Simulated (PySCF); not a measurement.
# C6H8: runs on many settings, part 2 of 2

PySCF 2.14.0. Atoms count from 0.

## Step 6: J couplings: mPW1PW91/def2-TZVP

Job settings and geometry (Å):

```
{"job": {"kind": "j", "xc": "mPW1PW91", "basis": "def2-TZVP"}, "charge": 0, "multiplicity": 1}
C      2.951858     0.129519     0.034556
C      1.549591     0.070796     0.387804
C      0.390569     0.021596     0.694232
C     -0.997432    -0.038283     1.033923
C     -1.935069    -0.835755     0.165724
C     -2.001223     0.657642     0.153046
H      3.144157    -0.499701    -0.834739
H      3.237950     1.154767    -0.201730
H      3.561557    -0.223015     0.866636
H     -1.186385    -0.036124     2.101932
H     -2.728260    -1.387572     0.647568
H     -1.517794    -1.331605    -0.697639
H     -1.629133     1.173140    -0.719280
H     -2.841064     1.144122     0.625826
```

Level: mPW1PW91/def2-TZVP indirect spin-spin coupling, non-relativistic, gas phase.

Output:

```text
coarse grid: 11480 points
cycle   1  E = -233.3591472307  dE =  8.579e-01  |g| = 4.123e-01  |ddm| = 3.143e+00
cycle   2  E = -233.3655759298  dE = -6.429e-03  |g| = 3.833e-01  |ddm| = 1.253e+00
cycle   3  E = -233.4043517294  dE = -3.878e-02  |g| = 5.238e-02  |ddm| = 7.195e-01
cycle   4  E = -233.4043797644  dE = -2.803e-05  |g| = 5.097e-02  |ddm| = 7.548e-02
cycle   5  E = -233.4050028180  dE = -6.231e-04  |g| = 8.883e-03  |ddm| = 3.659e-02
cycle   6  E = -233.4050199646  dE = -1.715e-05  |g| = 2.410e-03  |ddm| = 1.233e-02
cycle   7  E = -233.4050213639  dE = -1.399e-06  |g| = 4.112e-04  |ddm| = 3.451e-03
final grid: 110224 points
cycle   8  E = -233.3904648660  dE = -5.555e-05  |g| = 5.165e-03  |ddm| = 1.431e-01
cycle   9  E = -233.3904638843  dE =  9.817e-07  |g| = 5.544e-03  |ddm| = 1.235e-02
cycle  10  E = -233.3904713234  dE = -7.439e-06  |g| = 5.812e-04  |ddm| = 5.907e-03
cycle  11  E = -233.3904713642  dE = -4.082e-08  |g| = 4.293e-04  |ddm| = 8.248e-04
cycle  12  E = -233.3904714059  dE = -4.164e-08  |g| = 1.375e-04  |ddm| = 3.594e-04
cycle  13  E = -233.3904714104  dE = -4.526e-09  |g| = 1.815e-05  |ddm| = 1.303e-04
cycle  14  E = -233.3904714105  dE = -7.776e-11  |g| = 4.455e-06  |ddm| = 3.392e-05
converged SCF energy = -233.3904714105

Indirect spin-spin couplings (Hz)
  i      j    bonds     total        FC       PSO       DSO        SD
  0 C    1 C    1     68.417    69.724    -1.483     0.177         -
  0 C    2 C    2     13.980    14.274    -0.157    -0.138         -
  0 C    3 C    3      1.727     1.762     0.025    -0.061         -
  0 C    4 C    4     -0.957    -0.954     0.037    -0.041         -
  0 C    5 C    4     -0.961    -0.957     0.038    -0.041         -
  0 C    6 H    1    122.178   120.174     1.425     0.579         -
  0 C    7 H    1    122.587   120.594     1.416     0.577         -
  0 C    8 H    1    122.514   120.517     1.420     0.577         -
  0 C    9 H    4     -1.451    -1.400     0.186    -0.236         -
  1 C    2 C    1    192.053   184.387     7.521     0.145         -
  1 C    3 C    2     17.395    17.708    -0.201    -0.113         -
  1 C    4 C    3      1.852     1.641     0.272    -0.061         -
  1 C    5 C    3      1.859     1.648     0.272    -0.061         -
  1 C    6 H    2    -11.484   -11.325     0.022    -0.182         -
  1 C    7 H    2    -11.437   -11.263     0.012    -0.186         -
  1 C    8 H    2    -11.539   -11.391     0.037    -0.185         -
  1 C    9 H    3      3.102     2.835     0.671    -0.404         -
  1 C   10 H    4      0.637     0.498     0.481    -0.343         -
  1 C   13 H    4      0.638     0.499     0.482    -0.343         -
  2 C    3 C    1     92.592    94.181    -1.850     0.261         -
  2 C    4 C    2     -3.196    -2.998    -0.197    -0.001         -
  2 C    5 C    2     -3.210    -3.011    -0.198    -0.000         -
  2 C    6 H    3      3.664     3.397     0.665    -0.398         -
  2 C    7 H    3      3.593     3.333     0.658    -0.397         -
  2 C    8 H    3      3.457     3.202     0.649    -0.394         -
  2 C    9 H    2     -4.189    -3.963    -0.082    -0.144         -
  2 C   10 H    3      3.507     3.629     0.260    -0.381         -
  2 C   11 H    3      6.747     6.702    -0.090     0.135         -
  2 C   12 H    3      6.765     6.719    -0.090     0.135         -
  2 C   13 H    3      3.512     3.633     0.260    -0.382         -
  3 C    4 C    1     12.267    12.823    -0.757     0.202         -
  3 C    5 C    1     12.254    12.810    -0.757     0.202         -
  3 C    6 H    4     -2.162    -2.117     0.155    -0.200         -
  3 C    7 H    4     -2.210    -2.167     0.153    -0.195         -
  3 C    8 H    4     -2.313    -2.265     0.140    -0.189         -
  3 C    9 H    1    158.244   156.353     0.851     1.040         -
  3 C   10 H    2     -1.777    -1.837     0.346    -0.286         -
  3 C   11 H    2     -2.924    -3.013     0.367    -0.278         -
  3 C   12 H    2     -2.912    -3.001     0.367    -0.278         -
  3 C   13 H    2     -1.760    -1.820     0.346    -0.286         -
  4 C    5 C    1     11.402    12.251    -1.018     0.168         -
  4 C    6 H    5      2.998     3.006     0.078    -0.086         -
  4 C    7 H    5      1.729     1.755     0.153    -0.178         -
  4 C    8 H    5      0.415     0.447     0.139    -0.171         -
  4 C    9 H    2     -2.130    -2.196     0.391    -0.325         -
  4 C   10 H    1    152.219   150.431     0.992     0.795         -
  4 C   11 H    1    155.347   153.617     0.911     0.819         -
  4 C   12 H    2     -2.222    -2.208     0.345    -0.359         -
  4 C   13 H    2     -2.460    -2.462     0.388    -0.386         -
  5 C    6 H    5      0.266     0.282     0.120    -0.136         -
  5 C    7 H    5      2.563     2.577     0.088    -0.102         -
  5 C    8 H    5      2.335     2.372     0.163    -0.199         -
  5 C    9 H    2     -2.168    -2.234     0.390    -0.324         -
  5 C   10 H    2     -2.439    -2.441     0.389    -0.387         -
  5 C   11 H    2     -2.202    -2.188     0.345    -0.360         -
  5 C   12 H    1    155.401   153.672     0.909     0.820         -
  5 C   13 H    1    152.136   150.348     0.993     0.796         -
  6 H    7 H    2    -15.402   -15.113     2.603    -2.892         -
  6 H    8 H    2    -15.813   -15.524     2.604    -2.893         -
  6 H    9 H    5      2.739     2.942     0.817    -1.020         -
  6 H   11 H    6     -0.221    -0.241    -0.165     0.184         -
  6 H   13 H    6     -0.183    -0.027     0.661    -0.816         -
  7 H    8 H    2    -15.560   -15.271     2.604    -2.893         -
  7 H    9 H    5      0.540     0.706     0.672    -0.838         -
  7 H   11 H    6     -0.320    -0.215     0.381    -0.487         -
  7 H   12 H    6     -0.291    -0.283    -0.030     0.021         -
  8 H    9 H    5      3.932     4.043     0.419    -0.531         -
  8 H   10 H    6     -0.208    -0.067     0.578    -0.718         -
  8 H   11 H    6     -0.165    -0.057     0.405    -0.514         -
  8 H   12 H    6     -0.330    -0.187     0.540    -0.684         -
  9 H   10 H    3      7.503     7.484     0.343    -0.324         -
  9 H   11 H    3      4.303     4.824     2.269    -2.790         -
  9 H   12 H    3      4.295     4.817     2.269    -2.790         -
  9 H   13 H    3      7.521     7.501     0.340    -0.319         -
 10 H   11 H    2     -5.915    -5.663     2.787    -3.039         -
 10 H   12 H    3      5.153     5.720     2.284    -2.851         -
 10 H   13 H    3      8.111     8.149     0.498    -0.535         -
 11 H   12 H    3      8.596     8.599     0.346    -0.348         -
 11 H   13 H    3      5.155     5.722     2.284    -2.851         -
 12 H   13 H    2     -5.878    -5.624     2.789    -3.044         -
```

Wall time 37 s (1 thread of Arm Neoverse V1, shared host); peak memory 0.93 GiB.

The basis is not made for couplings: without tight functions at the nuclei these values are rough.


```csv
pair,bonds,J (Hz),Fermi contact (Hz),dihedral (°)
C1–C2,1,192.1,184.4,–
C3–H9,1,158.2,156.4,–
C4–H11,1,155.4,153.6,–
C4–H10,1,152.2,150.4,–
C0–H6,1,122.4,120.4,–
C2–C3,1,92.6,94.2,–
C0–C1,1,68.4,69.7,–
C3–C4,1,12.3,12.8,–
C4–C5,1,11.4,12.3,–
C1–C3,2,17.4,17.7,–
H6–H7,2,-15.6,-15.3,–
C0–C2,2,14.0,14.3,–
C1–H6,2,-11.5,-11.3,–
H10–H11,2,-5.9,-5.6,–
C2–H9,2,-4.2,-4.0,–
C2–C4,2,-3.2,-3.0,–
C3–H11,2,-2.9,-3.0,–
C4–H13,2,-2.4,-2.5,–
H11–H12,3,8.6,8.6,0
H10–H13,3,8.1,8.1,0
H9–H10,3,7.5,7.5,-2
C2–H11,3,6.8,6.7,-1
H10–H12,3,5.2,5.7,-145
H9–H11,3,4.3,4.8,-145
C2–H6,3,3.6,3.3,–
C2–H10,3,3.5,3.6,142
C1–H9,3,3.1,2.8,–
C3–H6,4,-2.2,-2.2,–
C0–H9,4,-1.5,-1.4,–
```

The spin-dipole term was not solved, so all couplings lack that part.

Joined with the shifts from before (wB97X/pcSseg-1, unscaled), the couplings predict the line list below for 500 MHz.

1H NMR δ 1.81 (d, J = 2.4 Hz, 3H), 1.12 (ttq, J = 7.5, 4.3, 2.4 Hz, 1H), 0.63 (m, 2H), 0.53 (m, 2H).

## Step 7: Run by run: NMR shifts

Shifts (ppm) of some atoms, chosen among heavy atoms and hydrogens apart, means over like atoms, with basis size and wall time:

| run | C2 | C1 | C4 | C0 | C3 | H6 | H9 | functions | time |
| --- | --- | --- | --- | --- | --- | --- | --- | --- | --- |
| wB97X/pcSseg-1 | 90.3 | 77.9 | 10.1 | 3.9 | 0.9 | 1.81 | 1.12 | 142 | 16 s |
| PBE0/pcSseg-1 | 89.6 | 77.1 | 10.6 | 4.8 | 2.4 | 1.93 | 1.25 | 142 | 12 s |

## Step 8: What came out

What follows sums up all 2 parts.

| quantity | value |
| --- | --- |
| 13C shifts against TMS (wB97X/pcSseg-1, means over atoms taken as alike) | 90.3, 77.9, 10.1, 3.9, 0.9 ppm |
| 1H shifts against TMS (wB97X/pcSseg-1, means over atoms taken as alike) | 1.81, 1.12, 0.63, 0.53 ppm |
| largest coupling of the table (mPW1PW91/def2-TZVP) | 1J(C,C) C1–C2, 192.1 Hz |
| range of the shift of C3 | 0.9 to 2.4 ppm |
| property runs in this session | 5, of which 1 failed and 1 gave unsound results |

What this shows: In the run at mPW1PW91/def2-TZVP, the largest coupling of the table is C1–C2, 192.1 Hz, of which the Fermi-contact term gives 184.4 Hz. Couplings across rotatable bonds belong to this one conformer; where others are populated, the observed values are averages. In ppm, C3 moves most: its shift spreads over 1.5 ppm, from 0.9 (wB97X/pcSseg-1) to 2.4 (PBE0/pcSseg-1). Couplings from bases without tight functions are rough.
